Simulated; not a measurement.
Input for the program: U-wB97X-V/cc-pVTZ on FHO (SMILES OF), a point of a bond scan (R = 3.288 Å).

Input:
```yaml
crystal:
  periodic: [false, false, false]
  atoms:
    - {symbol: O, position_ang: [-0.59212445, 0.38933346, 0.00000000]}
    - {symbol: F, position_ang: [2.28332591, -1.20468108, 0.00000000]}
    - {symbol: H, position_ang: [-1.18564668, -0.38122069, 0.00000000]}
basis:
  gaussian:
    orbitals: cc-pVTZ
hamiltonian:
  xc: {name: wB97X-V}
magnetization: {spin_polarized: true, initial_magnetization: 0}
```

It printed:

```
WARN dft: RAYON_NUM_THREADS=2 ignored (pool sized by the plan → 2); use --threads N
Functional definition: wB97X-V
integrals: 0.01 GiB planned
373 factors; their error is unknown
integrals: 0.05 GiB planned
75 factors; integrals over basis functions are off by at most 1.5e-5 eV
mean field: 0.22 GiB planned
mean field evaluation 1: about -4761.4909 eV, gradient 3.8e1 eV
mean field evaluation 2: about -4593.1167 eV, gradient 1.4e2 eV
mean field evaluation 4: about -4754.3803 eV, gradient 6.1e1 eV
mean field evaluation 8: about -4767.4573 eV, gradient 1.6e1 eV
mean field evaluation 16: about -4770.7162 eV, gradient 2.2e-4 eV
mean field evaluation 32: about -4774.5244 eV, gradient 3.2e-2 eV
mean field evaluation 64: about -4774.5350 eV, gradient 3.7e-2 eV
mean field evaluation 96: about -4774.5225 eV, gradient 1.3e-2 eV
mean field evaluation 128: about -4774.5353 eV, gradient 5.0e-2 eV
mean field evaluation 160: about -4774.5217 eV, gradient 6.4e-2 eV
mean field -4774.53732972 eV, -175.4610105697 hartree, gradient 2.1e-6 eV, S^2 1.003440; 11 other end points of the search recorded, 0 dependent functions left out
reference -4774.53732905 eV, -175.4610105451 hartree; 9, 9 occupied and 65, 65 virtual orbitals, 373 factors
Total energy: -4774.53732905 eV, -175.4610105451 hartree
```

The run converged. Its determinant has ⟨S²⟩ = 1.00, a mixture of spin states.

Cost: very roughly 50 core-seconds.
